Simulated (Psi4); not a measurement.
# BH3 (borane): TPSSh/def2-TZVPPD

Aim: the energy change on altering one bond length of BH3 (borane) at TPSSh/def2-TZVPPD, from 2 runs. 

The calculation is run with Psi4 1.11.

### Step 1. Starting point

BH3 has 4 atoms, charge 0, and is taken as a singlet. As SMILES, `B`. The coordinates come from a PBE0-D4/def2-TZVP relaxation.

Bond lengths: B1–H2 1.193 Å, B1–H3 1.193 Å, B1–H4 1.193 Å. Angles: H2–B1–H3 120.0°, H2–B1–H4 120.0°, H3–B1–H4 120.0°.

### Step 2. Energy and forces at TPSSh/def2-TZVPPD

File input.inp:

```
memory 1600 MB

molecule {
  0 1
  B      0.02626719    -0.02853486    -0.00963760
  H      1.85608900     0.72130846     1.07487622
  H     -0.52194236    -2.21438107     0.08125822
  H     -1.25553404     1.40765699    -1.18466931
  units au
  symmetry c1
}

set basis def2-TZVPPD
set puream true
set e_convergence 1e-09
set d_convergence 1e-08
set scf_type pk
set dft_radial_points 99
set dft_spherical_points 590

energy_value, wavefunction = gradient("tpssh", return_wfn=True)
oeprop(wavefunction, "DIPOLE", "MULLIKEN_CHARGES", "WIBERG_LOWDIN_INDICES")
```

The run is started by

```sh
$ psi4 -n 1 input.inp input.out
```

input.out, cut to the lines that bear on the results:

```text
[...]
  Running in c1 symmetry.
[...]
  Nuclear repulsion =    7.418838237178044
[...]
  Multiplicity = 1
[...]
  Nalpha       = 4
  Nbeta        = 4
[...]
    Number of basis functions: 88
[...]
   @RKS iter   1:   -26.57210632758447   -4.90180e-01   3.08271e-03 DIIS/ADIIS
[...]
   @RKS iter   7:   -26.62489965488267   -1.97531e-12   5.79532e-09 DIIS
[...]
    Orbital Energies [Eh]
    ---------------------
    Doubly Occupied:
       1A     -6.713273     2A     -0.502116     3A     -0.340888
       4A     -0.340879
[...]
  @RKS Final Energy:   -26.62489965488267
   => Energetics <=
    Nuclear Repulsion Energy =              7.4188382371780444
    One-Electron Energy =                 -49.0843003306283734
    Two-Electron Energy =                  19.7019640724334302
    DFT Exchange-Correlation Energy =      -4.6614016338657667
    Empirical Dispersion Energy =           0.0000000000000000
    VV10 Nonlocal Energy =                  0.0000000000000000
    Total Energy =                        -26.6248996548826682
[...]
  -Total Gradient:
     Atom            X                  Y                   Z
    ------   -----------------  -----------------  -----------------
       1        0.000000339035     0.000002396377    -0.000022554548
       2        0.000946980697     0.000396086781     0.000566895996
       3       -0.000290228400    -0.001138424314     0.000051469775
       4       -0.000657094067     0.000739933980    -0.000595811519
[...]
 Multipole Moments:
 ------------------------------------------------------------------------------------
     Multipole            Electronic (a.u.)      Nuclear  (a.u.)        Total (a.u.)
 ------------------------------------------------------------------------------------
 L = 1.  Multiply by 2.5417464519 to convert [e a0] to [Debye]
 Dipole X            :          0.0001050           -0.0000804            0.0000246
 Dipole Y            :         -0.0000922            0.0000804           -0.0000118
 Dipole Z            :         -0.0002238            0.0001608           -0.0000630
 Magnitude           :                                                    0.0000687
[...]
  Mulliken Charges: (a.u.)
   Center  Symbol    Alpha    Beta     Spin     Total
       1     B     2.53151  2.53151  0.00000 -0.06302
       2     H     0.48950  0.48950  0.00000  0.02100
       3     H     0.48950  0.48950  0.00000  0.02100
       4     H     0.48949  0.48949  0.00000  0.02102
   Total alpha =  4.00000, Total beta =  4.00000, Total charge = -0.00000
  Wiberg Bond Indices using Orthogonal Lowdin Orbitals:
[...]
```

Wall time 20 s (1 thread of Intel Xeon Platinum 8488C (Sapphire Rapids), shared host); peak memory 0.81 GiB.

### Step 3. The distorted shape, same level

File calc.py:

```python
import psi4

psi4.set_memory(1600000000)
psi4.set_num_threads(1)
psi4.set_output_file('bh3.out', False)

geom = psi4.geometry("""
B
H 1 1.193489
H 1 1.7902 2 120.00312
H 1 1.193451 2 119.99514 3 179.98696
symmetry c1
""")

options = {'basis': 'def2-TZVPPD', 'puream': True, 'e_convergence': 1e-09, 'd_convergence': 1e-08, 'scf_type': 'pk', 'dft_radial_points': 99, 'dft_spherical_points': 590}
psi4.set_options(options)

energy_value = psi4.gradient('TPSSH')
print('gradient / Eh bohr^-1')
print(energy_value.np.round(6))
```

The run is started by

```sh
$ python calc.py
```

bh3.out, cut to the lines that bear on the results:

```text
[...]
  Running in c1 symmetry.
[...]
  Nuclear repulsion =    6.574803468149619
[...]
  Multiplicity = 1
[...]
  Nalpha       = 4
  Nbeta        = 4
[...]
    Number of basis functions: 88
[...]
   @RKS iter   1:   -26.50818075404918   -5.00481e-01   2.78167e-03 DIIS/ADIIS
[...]
   @RKS iter   8:   -26.55693755495059   -5.39266e-11   7.70823e-09 DIIS
[...]
    Orbital Energies [Eh]
    ---------------------
    Doubly Occupied:
       1A     -6.768797     2A     -0.499597     3A     -0.360563
       4A     -0.286343
[...]
  @RKS Final Energy:   -26.55693755495059
   => Energetics <=
    Nuclear Repulsion Energy =              6.5748034681496188
    One-Electron Energy =                 -47.2989300394237375
    Two-Electron Energy =                  18.7172406416664288
    DFT Exchange-Correlation Energy =      -4.5500516253428991
    Empirical Dispersion Energy =           0.0000000000000000
    VV10 Nonlocal Energy =                  0.0000000000000000
    Total Energy =                        -26.5569375549505899
[...]
 Multipole Moments:
 ------------------------------------------------------------------------------------
     Multipole            Electronic (a.u.)      Nuclear  (a.u.)        Total (a.u.)
 ------------------------------------------------------------------------------------
 L = 1.  Multiply by 2.5417464519 to convert [e a0] to [Debye]
 Dipole X            :         -0.0002291            0.0001891           -0.0000399
 Dipole Y            :         -0.7514231            0.4154143           -0.3360088
 Dipole Z            :          0.4338557           -0.2398525            0.1940032
 Magnitude           :                                                    0.3879938
[...]
  -Total Gradient:
     Atom            X                  Y                   Z
    ------   -----------------  -----------------  -----------------
       1       -0.000015390349    -0.053161741273     0.030680347114
       2        0.000006216398    -0.006955947869     0.003372351413
       3        0.000003088972     0.066500161667    -0.038399304794
       4        0.000006086179    -0.006382652181     0.004346710004
[...]
```

The script printed:

```text
gradient / Eh bohr^-1
[[-1.5000e-05 -5.3162e-02  3.0680e-02]
 [ 6.0000e-06 -6.9560e-03  3.3720e-03]
 [ 3.0000e-06  6.6500e-02 -3.8399e-02]
 [ 6.0000e-06 -6.3830e-03  4.3470e-03]]
```

Wall time 24 s (1 thread of Intel Xeon Platinum 8488C (Sapphire Rapids), shared host); peak memory 0.79 GiB.

### Step 4. Summary of results

At TPSSh/def2-TZVPPD:

| quantity | value |
| --- | --- |
| first shape: total energy | -26.62490 Eh |
| first shape: dipole moment | 0.00 D |
| first shape: HOMO energy | -9.28 eV |
| first shape: LUMO energy | -2.32 eV |
| first shape: HOMO–LUMO gap | 6.95 eV |
| first shape: largest force on an atom | 0.060 eV/Å |
| distorted shape: total energy | -26.55694 Eh |
| distorted shape: dipole moment | 0.99 D |
| distorted shape: HOMO energy | -7.79 eV |
| distorted shape: LUMO energy | -2.66 eV |
| distorted shape: HOMO–LUMO gap | 5.13 eV |
| distorted shape: largest force on an atom | 3.949 eV/Å |
| energy change with the B1–H3 bond stretched from 1.193 to 1.790 Å | 1.849 eV |

**Reading.** With the B1–H3 bond stretched from 1.193 to 1.790 Å the energy rises by 1.85 eV (43 kcal/mol). The first shape isn't relaxed at this level, so the change isn't measured from a minimum.
